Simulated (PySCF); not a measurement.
FLi, triplet, at the geometry of the source list (a higher spin typed on purpose: for a closed-shell molecule this is an excited state). Base run: PySCF with PBE/STO-3G.

The PySCF input:
```python
from pyscf import gto, scf, dft

mol = gto.M(
    atom='''
Li   -0.40640000   -0.33510000   -0.54900000
F     0.40640000    0.33510000    0.54900000
''',
    basis='sto-3g',
    spin=2,
    verbose=4,
)

mf = dft.UKS(mol)
mf.xc = 'pbe'
mf.kernel()
mf.analyze()
```

Each row names what was changed in the base input (with any setting that the change needs).

```csv
change,ΔE vs base (µEh),SCF cycles,<S^2>,outcome
base,0.0,9,2.000,converged
conv_tol = 1e-12,0.2,37,2.000,converged
init_guess = 1e,5596,15,2.000,another SCF solution
level_shift = 0.5 (with mf.max_cycle = 100),0.0,29,2.000,converged
level_shift = 0.1 (with mf.max_cycle = 100),0.0,16,2.000,converged
solver = newton; init_guess = 1e,0.6,-,2.000,converged
conv_tol = 1e-11,0.2,36,2.000,converged
conv_tol_grad = 1e-3,0.0,9,2.000,converged
diis_space = 2,0.0,10,2.000,converged
solver = newton,0.2,-,2.000,converged
conv_tol = 1e-4,0.0,4,2.000,converged
conv_tol_grad = 1e-7,0.2,37,2.000,converged
level_shift = 0.3 (with mf.max_cycle = 100),0.0,17,2.000,converged
```

A guess, shift, damping, solver or small numerical setting can't move a converged solution much, so rows marked as another SCF solution ended in a different state.

Open shells are given as the SCF converged; they aren't shown to be the lowest states, and a large step between rows can be another state.
